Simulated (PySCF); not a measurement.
# The electron affinity along the halogens

Calculated with PySCF 2.14 from differences of total energies of unrestricted determinants, without spin-orbit coupling. Values in eV. The last column holds reference values (measured affinities from photodetachment; the arrow runs from anion to atom). Unmarked ones compare directly (S terms, centres of terms, or small fine structure); those marked * lie between the lowest fine-structure levels and include a spin-orbit shift.

| element | configurations | MP2 (valence) | SCS-MP2 (valence) | LDA | PBE | PBE0 | r2SCAN | reference |
| --- | --- | --- | --- | --- | --- | --- | --- | --- |
| F (aug-cc-pVTZ-DK, spin-free X2C) | [Ne] → [He] 2s2 2p5 | 3.632 | 3.446 | 4.117 | 3.644 | 3.233 | 3.304 | 3.401 |
| Cl (aug-cc-pVTZ-DK, spin-free X2C) | [Ar] → [Ne] 3s2 3p5 | 3.618 | 3.518 | 3.926 | 3.641 | 3.559 | 3.601 | 3.613 * |
| Br (aug-cc-pVTZ-DK, spin-free X2C) | [Kr] → [Ar] 3d10 4s2 4p5 | 3.404 | 3.323 | 3.737 | 3.455 | 3.408 | 3.471 | 3.364 * |
| I (aug-cc-pVTZ-DK3, spin-free X2C) | [Xe] → [Kr] 4d10 5s2 5p5 | 3.202 | 3.136 | 3.525 | 3.259 | 3.250 | 3.277 | 3.059 * |
| At (aug-cc-pVTZ-DK3, spin-free X2C) | [Rn] → [Xe] 4f14 5d10 6s2 6p5 | 2.977 | 2.920 | 3.354 | 3.078 | 3.060 | 3.064 | 2.416 * |

The highest occupied level of the anion is positive for F⁻ at LDA, PBE, r2SCAN; Cl⁻ at LDA, PBE, r2SCAN; Br⁻ at PBE, so there the basis helps to hold the electron.

"Valence" correlates the outer s and p shells and, in groups 3 to 12 and the f block, the outer d or f shell, open or full, or the next shell where the ion has no valence electron left; the wider scheme adds the next inner shell.
